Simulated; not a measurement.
**1,1-elimination**

Start structure (Si$_{2}$NH$_{7}$, closed shell), relaxed at PBE0-D4/def2-TZVP:

```tsv
atom	x (Å)	y (Å)	z (Å)
Si1	-0.2673	-0.8385	0.2314
N2	1.4003	-1.2825	0.1519
H3	-1.0069	-1.6937	-0.7369
H4	-0.7472	-1.1301	1.6101
Si5	-0.7431	1.4125	-0.2553
H6	2.0345	-0.9224	0.8478
H7	1.8523	-1.3179	-0.7484
H8	-0.0251	2.3146	0.6898
H9	-0.2960	1.7556	-1.6354
H10	-2.2015	1.7025	-0.1549
```

The step: Si₂NH₇ ([NH2][SiH2][SiH3]) → Si₂H₄ ([SiH][SiH3]) + NH₃ (still joined by a long Si–N bond); bonds formed: N2–H3; bonds broken: Si1–H3; bonds weakened to dative contacts: Si1–N2. Program: an electronic-structure code. Basis: def2-TZVPP and def2-QZVPP. Cores are frozen in the correlated methods. Extrapolation: Hartree–Fock as exp(−7.88 √X), correlation as X^−2.97. Energies below are by CCSD(T) at an estimated basis limit (MP2 extrapolated from triple and quadruple zeta, plus CCSD(T) − MP2 in triple zeta).

(1) What are the electronic barrier and the energy of the step, from the start structure to the end structure? (Judge from chemistry; the value comes from the calculation.)

The T1 diagnostic stays at or below 0.015. The restricted Hartree–Fock reference is unstable towards an unrestricted one at one or more of these structures.

Results:

(1) Computed: Barrier 299.7 kJ/mol; step energy 137.6 kJ/mol (uphill); reverse barrier, their difference, 162.2 kJ/mol. Barrier and step energy count from the start structure, the reverse barrier from the end structure.

The saddle point: One imaginary mode of 1588i cm⁻¹.
```
  pair  start (Å)  saddle (Å)  end (Å)
 N2–H3       2.60        1.37     1.01
Si1–N2       1.73        1.89     2.04
Si1–H3       1.49        1.62     2.56
```

Zero-point energy (harmonic, PBE0-D4): ZPE is 176.5 kJ/mol at the start and 169.5 kJ/mol at the saddle, so the barrier goes from 299.7 to 292.8 kJ/mol.

First-order rate constant out of the start structure at 298 K by transition-state theory, with harmonic vibrational free energies alone and no tunnelling: ΔA‡ = 293.3 kJ/mol, so k = (kB T/h) exp(−ΔA‡/kB T) ≈ 10^-39 s⁻¹ (an order of magnitude at best: rotation, the number of equivalent paths and anharmonicity are left out).

Losses and insertions of silylenes and their heavier kin drive the gas-phase chemistry of silicon and germanium vapour deposition.

Labels in which every atom is bracketed show which atoms are joined, not bond orders.

For scale, one of the runs: CCSD(T)/def2-TZVPP, 213 basis functions, launched by `dft run in.yaml --threads 2 --pin off --events-out ev --progress --plain --max-ram 4352MiB`. The run took 46 s on 2 CPU threads of an AMD EPYC 7R43 (shared host), with 2.8 GiB of host memory at its peak.
